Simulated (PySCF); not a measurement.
Gas-phase reaction: C2HF3 + 2 CH3Cl ⇌ CHCl2F + F2 + C3H6 (cyclic)

Computed with PySCF (xtb for GFN2) and rigid-rotor harmonic-oscillator thermochemistry at 1 bar. † marks an energy on the PBE0/def2-TZVP geometry and frequencies; other levels use their own. MP2 and CCSD(T) freeze the core. 6-31G* has spherical d functions here. All species are closed-shell singlets. B3LYP is the form with VWN-RPA correlation. MP2 isn't extrapolated to the basis-set limit; its ΔH°(298 K) is 426.9 kJ in def2-SVP and 435.9 kJ in def2-TZVPP. CCSD(T) isn't extrapolated to the basis-set limit; its ΔH°(298 K) is 423.0 kJ in def2-SVP and 432.7 kJ in def2-TZVPP. The harmonic model lacks anharmonicity and excited electronic states, which grow with temperature; levels with a mode under 35 cm⁻¹ are left out.

```json
[
 {"level": "B3LYP/6-31G*", "ΔE electronic, kJ": "459", "ΔH°(298 K), kJ": "458", "ΔS°(298 K), J/K": "-28", "ΔG°(1200 K), kJ": "490"},
 {"level": "CCSD(T)/def2-SVP†", "ΔE electronic, kJ": "424", "ΔH°(298 K), kJ": "423", "ΔS°(298 K), J/K": "-28", "ΔG°(1200 K), kJ": "455"},
 {"level": "CCSD(T)/def2-TZVPP†", "ΔE electronic, kJ": "433", "ΔH°(298 K), kJ": "433", "ΔS°(298 K), J/K": "-28", "ΔG°(1200 K), kJ": "465"},
 {"level": "GFN2-xTB", "ΔE electronic, kJ": "344", "ΔH°(298 K), kJ": "345", "ΔS°(298 K), J/K": "-29", "ΔG°(1200 K), kJ": "378"},
 {"level": "MP2/def2-TZVPP†", "ΔE electronic, kJ": "436", "ΔH°(298 K), kJ": "436", "ΔS°(298 K), J/K": "-28", "ΔG°(1200 K), kJ": "468"},
 {"level": "PBE/def2-SVP", "ΔE electronic, kJ": "419", "ΔH°(298 K), kJ": "418", "ΔS°(298 K), J/K": "-28", "ΔG°(1200 K), kJ": "450"},
 {"level": "PBE/def2-TZVP†", "ΔE electronic, kJ": "415", "ΔH°(298 K), kJ": "415", "ΔS°(298 K), J/K": "-28", "ΔG°(1200 K), kJ": "447"},
 {"level": "PBE0/def2-QZVP†", "ΔE electronic, kJ": "437", "ΔH°(298 K), kJ": "437", "ΔS°(298 K), J/K": "-28", "ΔG°(1200 K), kJ": "469"},
 {"level": "LDA/def2-TZVP†", "ΔE electronic, kJ": "425", "ΔH°(298 K), kJ": "425", "ΔS°(298 K), J/K": "-28", "ΔG°(1200 K), kJ": "457"}
]
```
ΔH° is lowest at GFN2-xTB and highest at B3LYP/6-31G*. No reference value is set beside these.
